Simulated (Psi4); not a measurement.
Pair of molecules, SMILES C=O with SMILES C=O (the first has 4 atoms); geometry from B3LYP-D3(BJ)/def2-TZVP.
(charge 0, multiplicity 1):
| atom | x (Å) | y (Å) | z (Å) |
|---|---|---|---|
| C | 0.4344 | -0.1544 | -0.1398 |
| O | -0.1445 | 0.8975 | -0.2220 |
| H | -0.1003 | -1.1209 | -0.1396 |
| H | 1.5356 | -0.2159 | -0.0809 |
| C | -0.0745 | 0.5848 | 2.8617 |
| O | 0.4922 | -0.4218 | 2.5274 |
| H | -0.2385 | 0.8242 | 3.9281 |
| H | -0.4526 | 1.3086 | 2.1182 |

These are Psi4 with SAPT0/jun-cc-pV(D+d)Z values and carry that method's errors.

Problem. Which attractive term is largest, and how does the interaction split up?

Solution. electrostatics -34.3, exchange 33.8, induction -9.4, dispersion -10.8, total -20.7 kJ/mol; the largest attraction is electrostatics.
